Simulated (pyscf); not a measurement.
## Hydrogen abstraction: HO–BH–OH (SMILES OBO) + H• (SMILES [H]) -> [HO–B–OH]• (SMILES O[B]O) + H₂ (SMILES [H][H])

Gas phase, doublet surface, charge 0. Bonds broken: B2–H5. Bonds formed: H5–H7. Single points on ωB97X-D3(BJ)/def2-SVP structures (PySCF, gas phase).

Transition state (Å):

```xyz
7

O     -0.7419     0.9022    -0.6589
B     -0.4298    -0.3005    -0.1207
O      0.4008    -0.5593     0.9169
H     -0.3177     1.6702    -0.2496
H     -1.1500    -1.6231    -0.8225
H      0.8221     0.2123     1.3225
H     -1.5266    -2.3196    -1.1923
```

One imaginary mode, 676i cm⁻¹; descent along it reached the two sides named.

| bond | change | reactant side (Å) | saddle | product side |
|---|---|---|---|---|
| B2–H5 | breaks | 1.205 | 1.661 | 3.2 |
| H5–H7 | forms | 3.5 | 0.874 | 0.761 |

Electronic energies relative to the separated reactants (kJ/mol):

```json
[
 {"level": "ωB97X-D3(BJ)/def2-TZVP", "barrier": "66.6", "reaction energy": "+21.8", "reverse barrier": "44.8"},
 {"level": "PBE/def2-TZVP", "barrier": "40.9", "reaction energy": "+9.2", "reverse barrier": "31.6"},
 {"level": "r²SCAN/def2-TZVP", "barrier": "39.2", "reaction energy": "-0.9", "reverse barrier": "40.2"},
 {"level": "B3LYP-D3(BJ)/def2-TZVP", "barrier": "43.7", "reaction energy": "+5.4", "reverse barrier": "38.3"},
 {"level": "PBE0-D3(BJ)/def2-TZVP", "barrier": "53.5", "reaction energy": "+15.7", "reverse barrier": "37.8"},
 {"level": "M06-2X/def2-TZVP", "barrier": "65.4", "reaction energy": "+7.5", "reverse barrier": "57.9"},
 {"level": "ωB97M-D3(BJ)/def2-TZVP", "barrier": "68.1", "reaction energy": "+22.4", "reverse barrier": "45.8"},
 {"level": "HF/def2-TZVP", "barrier": "114.3", "reaction energy": "+29.0", "reverse barrier": "85.3"}
]
```

With ωB97M-D3(BJ)/def2-TZVP energies and thermal terms (ideal gas, 1 atm, RRHO with modes under 100 cm⁻¹ raised to 100, one conformer, R ln 2 for chiral ones without a mode under 150 cm⁻¹), in kJ/mol:

```json
[
 {"T (K)": "298", "ΔH‡": "62.1", "ΔG‡": "87.8", "ΔH": "+21.0", "ΔG": "+15.0"},
 {"T (K)": "600", "ΔH‡": "61.4", "ΔG‡": "114.0", "ΔH": "+21.8", "ΔG": "+8.4"},
 {"T (K)": "900", "ΔH‡": "60.7", "ΔG‡": "140.5", "ΔH": "+20.6", "ΔG": "+1.9"},
 {"T (K)": "1200", "ΔH‡": "59.9", "ΔG‡": "167.2", "ΔH": "+18.3", "ΔG": "-4.0"}
]
```

This is the saddle that the search found; another between the same sides may lie lower. The angle at the transferred H is 180°.
